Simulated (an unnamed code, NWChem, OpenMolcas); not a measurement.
Computed against measured: atomisation enthalpy at 298 K

6 molecules with oxygen; the atomisation enthalpy at 298 K in kJ/mol, computed less measured. Shapes, held fixed at every level: PBE0-D4/def2-TZVP. Flexible molecules stand in one conformer, not always the lowest. Thermal terms are harmonic and unscaled (PBE0-D4/def2-TZVP); the spin-orbit lowering of the free atoms is taken from their spectra. Programs: unnamed code, NWChem 7.3.0, OpenMolcas 26.06. Measured values: Active Thermochemical Tables, CRC Handbook of Chemistry and Physics.

Levels: A = HF/cc-pVDZ; B = MP2/cc-pVDZ; C = CCSD/cc-pVDZ.

```csv
molecule,from tabulated heats,A,B,C
C2H3ClO (acetyl chloride),2700,-876,-154,-270
C3H6O (allyl alcohol),3832,-1145,-256,-349
C3H6O (propionaldehyde),3893,-1134,-236,-334
C3H8O (1-propanol),4399,-1257,-295,-368
C3H8O2 (SMILES COCOC),4742,-1473,-321,-427
C4H8O (ethyl vinyl ether),5002,-1452,-322,-438
```

Problem. Which level does best on this set, which worst, and which err to one side?

Solution. 
| level | kind | mean error | mean absolute error | worst case |
| --- | --- | --- | --- | --- |
| HF/cc-pVDZ | Hartree–Fock | -1222.8 | 1222.8 | C3H8O2 |
| MP2/cc-pVDZ | perturbation theory | -264.0 | 264.0 | C4H8O |
| CCSD/cc-pVDZ | coupled cluster or CI | -364.3 | 364.3 | C4H8O |

On this set MP2/cc-pVDZ has the smallest mean absolute error and HF/cc-pVDZ the largest. HF/cc-pVDZ is too low in 6 of 6; MP2/cc-pVDZ is too low in 6 of 6; CCSD/cc-pVDZ is too low in 6 of 6. For HF/cc-pVDZ and MP2/cc-pVDZ and CCSD/cc-pVDZ the error grows with the size of the molecule. Hartree–Fock lacks correlation and underbinds. Correlated wave functions converge slowly with the basis. CCSD also lacks the triples, which bind further. The set is small.

Timing: PBE0-D4/def2-TZVP vibrational analysis in the unnamed code (4 runs, 7 to 13 atoms), 40 s to 2.7 min each on 2 to 4 threads. Some hosts were shared with other jobs. The unnamed code was a development build.
